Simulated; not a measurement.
Molecule: sum formula SiN3H6F, charge 0, multiplicity 1. SMILES: N[Si](N)(N)F
Coordinates optimised at B3LYP-D3(BJ)/def2-TZVP:
```
Si
F 1 1.6101
N 1 1.6971 2 117.96
H 3 1.0064 1 121.29 2 -76.95
H 3 1.0064 4 112.71 1 -155.95
N 1 1.7090 2 102.51 3 -115.65
H 6 1.0065 1 121.38 2 179.22
H 6 1.0069 7 111.86 1 -152.55
N 1 1.7090 2 102.51 6 -128.70
H 9 1.0065 1 121.38 2 -179.22
H 9 1.0069 10 111.86 1 152.55
```


Property: enthalpy of formation at 298 K (from the atomisation energy, B3LYP-D3(BJ)/def2-TZVP harmonic zero-point and thermal terms from the program, and the atoms' enthalpies of formation in the G2/97 table, which holds older values for B and Si; no spin-orbit terms, and no core term in the frozen-core levels), in kJ/mol. Correlated levels leave the core frozen unless marked. UHF or UKS for open shells. No spin-orbit coupling. Non-relativistic. The coupled-cluster limit lacks core correlation, which all-electron functionals hold. CBS marks a two-point X^-3 extrapolation of the correlation energy; Hartree-Fock from the larger set. The bracket is a focal-point correction in the basis named.

| level | program | enthalpy of formation at 298 K (kJ/mol) |
|---|---|---|
| PBE-D3(BJ)/def2-TZVPD | unnamed code + dftd3 | -747.8 |

Problem. Predict the RI-MP2/CBS(cc-pV(T+d)Z,cc-pV(Q+d)Z)+[CCSD(T)-MP2]/cc-pV(T+d)Z result.

Solution. -702.9 kJ/mol, so PBE-D3(BJ)/def2-TZVPD differs from it by -44.9 kJ/mol.
